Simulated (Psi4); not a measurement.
**C2H3O (SMILES C[C]=O): UMP3/def2-TZVP**

What is the vertical doublet–quartet gap of C2H3O at UMP3/def2-TZVP? 

The results are computed with Psi4 1.11.

## (1) The molecule

The species is C2H3O (6 atoms), meant as a doublet with charge 0. SMILES: `C[C]=O`. Geometry: relaxed at PBE0-D4/def2-TZVP.

Bond lengths: C1–C2 1.497 Å, C2–O3 1.175 Å, C1–H4 1.091 Å, C1–H5 1.094 Å, C1–H6 1.092 Å. Angles: C1–C2–O3 129.3°, C2–C1–H4 108.7°, C2–C1–H5 111.4°, C2–C1–H6 108.4°, H4–C1–H5 110.6°, H4–C1–H6 107.1°, H5–C1–H6 110.5°.

## (2) A single-point energy at UMP3/def2-TZVP

Input file c2h3o.xyz:

```xyz
6
C2H3O
C     -0.150600     0.360900    -0.246200
C     -0.095300    -0.937800     0.496900
O      0.811800    -1.439800     1.050900
H     -0.929700     0.983800     0.196900
H      0.814100     0.875700    -0.222400
H     -0.450200     0.157100    -1.276100
```

Input file c2h3o.py:

```python
import psi4

psi4.set_memory(1600000000)
psi4.set_num_threads(1)
psi4.set_output_file('run.log', False)

with open('c2h3o.xyz') as f:
    atoms = ''.join(f.readlines()[2:])
m = psi4.geometry('0 2\n' + atoms + 'symmetry c1\nno_reorient\nno_com')

options = {'basis': 'def2-TZVP', 'reference': 'uhf', 'puream': True, 'e_convergence': 1e-09, 'd_convergence': 1e-08, 'scf_type': 'pk', 'num_frozen_docc': 3, 'maxiter': 200}
psi4.set_options(options)

energy_value = psi4.energy("mp3", molecule=m)
print(f'total energy {energy_value:.8f} hartree = {energy_value * 27.211386:.5f} eV')
for k, v in sorted(psi4.core.scalar_variables().items()):
    print(f'{k:45s} {v:18.10f}')
```

The run is started by

```
$ python c2h3o.py
```

run.log:

```text
[...]
  Running in c1 symmetry.
[...]
  Nuclear repulsion =   63.255822701475459
[...]
  Multiplicity = 2
[...]
  Nalpha       = 12
  Nbeta        = 11
[...]
    Number of basis functions: 111
[...]
   @UHF iter   1:  -152.26231705246252   -7.94163e-01   3.96346e-03 DIIS/ADIIS
[...]
   @UHF iter  17:  -152.36176965596974   -1.26192e-11   8.76500e-09 DIIS
[...]
   @S^2 Observed:                7.630720157E-01
[...]
    Orbital Energies [Eh]
    ---------------------
    Alpha Occupied:
       1A    -20.593158     2A    -11.338782     3A    -11.262269
       4A     -1.443055     5A     -1.040101     6A     -0.775224
       7A     -0.678186     8A     -0.654632     9A     -0.623060
      10A     -0.567830    11A     -0.534988    12A     -0.362746
    Alpha Virtual:
      13A      0.139119    14A      0.139737    15A      0.203128
      16A      0.206225    17A      0.236310    18A      0.262539
      19A      0.315210    20A      0.318276    21A      0.353845
      22A      0.374558    23A      0.408635    24A      0.511114
      25A      0.557084    26A      0.570966    27A      0.587861
[...]
  @UHF Final Energy:  -152.36176965596974
   => Energetics <=
    Nuclear Repulsion Energy =             63.2558227014754593
    One-Electron Energy =                -332.1574605115022791
    Two-Electron Energy =                 116.5398681540571175
    Total Energy =                       -152.3617696559697379
  UHF NO Occupations:
  HONO-2 :   10  A 1.9983300
  HONO-1 :   11  A 1.9965730
[...]
 Multipole Moments:
 ------------------------------------------------------------------------------------
     Multipole            Electronic (a.u.)      Nuclear  (a.u.)        Total (a.u.)
 ------------------------------------------------------------------------------------
 L = 1.  Multiply by 2.5417464519 to convert [e a0] to [Debye]
 Dipole X            :         -8.8887851            8.4153284           -0.4734567
 Dipole Y            :         25.3631943          -24.4968977            0.8662966
 Dipole Z            :        -16.8986082           16.2701640           -0.6284442
 Magnitude           :                                                    1.1702877
[...]
	DF-SCS-MP2 Total Energy (a.u.)     :  -152.88112753869353
	DF-SOS-MP2 Total Energy (a.u.)     :  -152.87728341511689
	DF-SCS(N)-MP2 Total Energy (a.u.)  :  -152.59144452447731
[...]
	DF-MP2 Total Energy (a.u.)         :  -152.88881578584684
[...]
	DF-MP3 Total Energy (a.u.)         :  -152.90137729942217
[...]
```

Wall time 17 s (1 thread of Intel Xeon Platinum 8259CL at 2.50GHz (Skylake/Cascade Lake), shared host); peak memory 0.48 GiB.

## (3) The quartet

Input file c2h3o.inp:

```
memory 1600 MB

molecule mol {
  0 4
  C
  C 1 r2
  O 2 r3 1 a3
  H 1 r4 2 a4 3 d4
  H 1 r5 4 a5 2 d5
  H 1 r6 4 a6 5 d6

  r2 = 1.49729
  r3 = 1.175479
  a3 = 129.25863
  r4 = 1.091485
  a4 = 108.65592
  d4 = -123.11505
  r5 = 1.093724
  a5 = 110.61849
  d5 = -122.58171
  r6 = 1.091782
  a6 = 107.07385
  d6 = -120.47984
  symmetry c1
  no_reorient
  no_com
}

set basis def2-TZVP
set reference uhf
set puream true
set e_convergence 1e-09
set d_convergence 1e-08
set scf_type pk
set num_frozen_docc 3
set maxiter 200

e, wfn = energy("mp3", return_wfn=True)
```

The run is started by

```
$ psi4 -i c2h3o.inp -o c2h3o.out -n 1
```

c2h3o.out:

```text
[...]
  Running in c1 symmetry.
[...]
  Nuclear repulsion =   63.255817401350768
[...]
  Multiplicity = 4
[...]
  Nalpha       = 13
  Nbeta        = 10
[...]
    Number of basis functions: 111
[...]
   @UHF iter   1:  -152.01375689700370   -5.45604e-01   3.21528e-03 ADIIS/DIIS
[...]
   @UHF iter  22:  -152.18449742393599   -7.91260e-11   5.09302e-09 DIIS
[...]
   @S^2 Observed:                3.767191296E+00
[...]
    Orbital Energies [Eh]
    ---------------------
    Alpha Occupied:
       1A    -20.663831     2A    -11.279991     3A    -11.238894
       4A     -1.555722     5A     -1.025560     6A     -0.839028
       7A     -0.783712     8A     -0.729712     9A     -0.664802
      10A     -0.578769    11A     -0.575887    12A     -0.399283
      13A     -0.289846
    Alpha Virtual:
      14A      0.149805    15A      0.211617    16A      0.217858
      17A      0.230261    18A      0.266748    19A      0.312725
      20A      0.325411    21A      0.352447    22A      0.361384
      23A      0.405983    24A      0.512795    25A      0.541080
[...]
  @UHF Final Energy:  -152.18449742393599
   => Energetics <=
    Nuclear Repulsion Energy =             63.2558174013507681
    One-Electron Energy =                -331.7964127117579665
    Two-Electron Energy =                 116.3560978864711899
    Total Energy =                       -152.1844974239359942
  UHF NO Occupations:
  HONO-2 :   11  A 1.0000000
  HONO-1 :   12  A 1.0000000
[...]
 Multipole Moments:
 ------------------------------------------------------------------------------------
     Multipole            Electronic (a.u.)      Nuclear  (a.u.)        Total (a.u.)
 ------------------------------------------------------------------------------------
 L = 1.  Multiply by 2.5417464519 to convert [e a0] to [Debye]
 Dipole X            :          0.0041814           -0.0046164           -0.0004350
 Dipole Y            :         -0.9534307            1.0166039            0.0631732
 Dipole Z            :          4.0754787           -4.4665648           -0.3910860
 Magnitude           :                                                    0.3961557
[...]
	DF-SCS-MP2 Total Energy (a.u.)     :  -152.62676155012139
	DF-SOS-MP2 Total Energy (a.u.)     :  -152.62363550796456
	DF-SCS(N)-MP2 Total Energy (a.u.)  :  -152.37936054834486
[...]
	DF-MP2 Total Energy (a.u.)         :  -152.63301363443503
[...]
	DF-MP3 Total Energy (a.u.)         :  -152.66660182462047
[...]
```

Run time: 19 s. Hardware: 1 thread of Intel Xeon Platinum 8259CL at 2.50GHz (Skylake/Cascade Lake), shared host; peak memory 0.48 GiB.

## (4) What came out

Level: UMP3/def2-TZVP, 3 core orbitals frozen.

| quantity | value |
| --- | --- |
| doublet: total energy | -152.90138 Eh |
| doublet: HOMO energy (Hartree–Fock orbitals) (highest over α and β) | -9.87 eV |
| doublet: LUMO energy (Hartree–Fock orbitals) (lowest over α and β) | 2.58 eV |
| doublet: correlation energy (3 core orbitals frozen) | -539.6 mEh |
| doublet: ⟨S²⟩ of the reference determinant | 0.763 |
| quartet: total energy | -152.66660 Eh |
| quartet: HOMO energy (Hartree–Fock orbitals) (highest over α and β) | -7.89 eV |
| quartet: LUMO energy (Hartree–Fock orbitals) (lowest over α and β) | -0.34 eV |
| quartet: correlation energy (3 core orbitals frozen) | -482.1 mEh |
| quartet: ⟨S²⟩ of the reference determinant | 3.767 |
| vertical energy of the quartet above the doublet | 6.389 eV |

In words: At this shape the quartet lies 6.39 eV (147 kcal/mol) above the doublet.
